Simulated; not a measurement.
Program: an electronic-structure code.

`C=C(O)SCF` at its PBE0-D4/def2-TZVP geometry, where that method's forces vanish. Charge 0, multiplicity 1.

```tsv
atom	x (Å)	y (Å)	z (Å)
C1	-0.899	1.663	-0.946
C2	-0.686	0.556	-0.241
O3	-1.091	0.436	1.043
S4	0.083	-0.853	-0.976
C5	1.247	-1.280	0.312
F6	0.635	-1.916	1.382
H7	-0.492	1.764	-1.940
H8	-1.483	2.471	-0.525
H9	-1.028	-0.484	1.323
H10	1.744	-0.388	0.695
H11	1.969	-1.970	-0.127
```

Task: For each bond, give half the difference of the two atoms' forces along it (eV/Å; positive pushes the atoms apart) under PBE-D4, r2SCAN-D4, B3LYP-D4, ωB97M-V in def2-TZVPP. (Estimate.)

Result: The calculation gave: 
```tsv
bond	length (Å)	PBE-D4	r2SCAN-D4	B3LYP-D4	ωB97M-V
C1–C2	1.329	0.38	0.17	-0.05	-0.20
C1–H7	1.079	-0.03	-0.10	-0.08	-0.02
C1–H8	1.083	-0.01	-0.09	-0.09	-0.05
C2–O3	1.351	0.25	0.21	0.29	0.31
C2–S4	1.765	-0.02	-0.01	0.12	0.12
O3–H9	0.964	0.38	0.00	-0.08	-0.13
S4–C5	1.787	0.10	0.08	0.18	0.03
C5–F6	1.388	0.57	0.37	0.41	0.26
C5–H10	1.091	0.06	-0.08	-0.16	-0.14
C5–H11	1.091	0.05	-0.10	-0.18	-0.12
```

B3LYP here is the variant with VWN-RPA as its local correlation; programs differ in this.

Wall times of runs on this molecule (11 atoms): PBE-D4/def2-TZVPP single point, 2 s; r2SCAN-D4/def2-TZVPP single point, 2.9 s; B3LYP-D4/def2-TZVPP single point, 3.6 s; PBE0-D4/def2-TZVP relaxation, 26 s. They ran on 4 threads of Intel Xeon Platinum 8488C. The hosts were shared with other jobs. The program was a development build.
